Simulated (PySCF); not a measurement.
One ligand changed at a time: Mo(CO)5L. Gas-phase values, no solvent. One relaxed conformer stands for each flexible species; it need not be the lowest. Multiplicities are imposed; where one is given, others were not computed. Strings in code marks are SMILES.

The numbers are results of PySCF with TPSSh-D3(BJ)/def2-TZVP // BP86-D3(BJ)/def2-SVP, not measurements. 

```json
[
 {"species": "L = NH3 ([Mo(CO)5(NH3)])", "LUMO (eV)": "-2.52", "HOMO–LUMO gap (eV)": "3.37"},
 {"species": "L = O(CH3)2 ([Mo(CO)5(O(CH3)2)])", "LUMO (eV)": "-2.61", "HOMO–LUMO gap (eV)": "3.29"},
 {"species": "L = CNCH3", "LUMO (eV)": "-1.95", "HOMO–LUMO gap (eV)": "4.11"},
 {"species": "free ligand pyridine", "LUMO (eV)": "-1.33", "HOMO–LUMO gap (eV)": "…"},
 {"species": "free ligand O(CH3)2 (`O(C)C`)", "LUMO (eV)": "–", "HOMO–LUMO gap (eV)": "7.71"},
 {"species": "free ligand S(CH3)2 (`CSC`)", "LUMO (eV)": "–", "HOMO–LUMO gap (eV)": "…"}
]
```

**Question.** Fill in the missing entries.

**Answer.** 
- free ligand pyridine, HOMO–LUMO gap (eV): 5.30
- free ligand S(CH3)2 (`CSC`), HOMO–LUMO gap (eV): 6.13
